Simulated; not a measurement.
The input, for the program:

```yaml
crystal:
  periodic: [false, false, false]
  atoms:
    - {symbol: B, position_ang: [0.000000, 0.000000, 1.070100]}
    - {symbol: Ge, position_ang: [0.000000, 0.000000, -0.771300]}
    - {symbol: C, position_ang: [0.000000, 0.000000, -2.546700]}
    - {symbol: H, position_ang: [0.000000, 0.000000, 2.247900]}
basis:
  gaussian: {orbitals: cc-pVTZ-DK}
total_charge: 1
magnetization: {spin_polarized: false, initial_magnetization: 1}
correlation: {method: fic_mrcisd_q, electrons: outside_noble_gas}
```

```sh
$ dft run in.yaml --threads 1 --pin off --events-out ev --progress --plain --max-ram 2393MiB
```

Task: What does the program do with this input?

Result: Refused. The input was made wrong on purpose (method needs an active space), so the run isn't a sound calculation of what was asked.
```
Error: this correlation method needs an active space: name one as the reference
```

Run time: the CCSD(T)/cc-pVTZ-DK run behind this (4 atoms in its input) lasted 0.03 s of wall time on one thread of Arm Neoverse V2. The host was shared, so the time is rough. The program was a development build.
